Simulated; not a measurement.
## Antifluorite Na₂Se: smallest direct gap on the k points sampled by level of theory

No measured gap is used here.

| level (code) | value (eV) | cell (Å³/atom) |
|---|---|---|
| LDA+SOC | 1.70 | 26.47 |
| BLYP | ? | 26.47 |
| PBE | 2.04 | 26.47 |
| PBE+SOC | ? | 26.47 |
| PBEsol+SOC | 1.83 | 26.47 |
| r²SCAN | 2.61 | 26.47 |
| B3LYP (VWN-RPA form) | ? | 26.47 |
| PBE0 | 3.59 | 26.47 |
| Hartree–Fock | 8.50 | 27.85 |
| G0W0@HSE06 | 4.22 | 26.47 |
| G0W0@PBEsol | 3.61 | 26.31 |
| G0W0@r²SCAN | ? | 26.47 |

Problem. What belongs in the gaps?

Solution. 
- BLYP, value (eV): 2.14
- PBE+SOC, value (eV): 1.93
- B3LYP (VWN-RPA form), value (eV): 3.35
- G0W0@r²SCAN, value (eV): 4.01

Computed values are for a static lattice. Levels without +SOC have no spin–orbit coupling; where heavier elements are present it shifts gaps, mostly down, and can invert bands.  G0W0@HSE06: GW on a hybrid start was not checked against another program. Values are at a measured cell, for G0W0@PBEsol a slightly smaller one from another source; Hartree–Fock is at the level's own equilibrium cell. Cutoffs and k meshes differ between the levels. The program's density-functional and Hartree–Fock values are scalar-relativistic unless marked +SOC, with PAW data made under PBE.
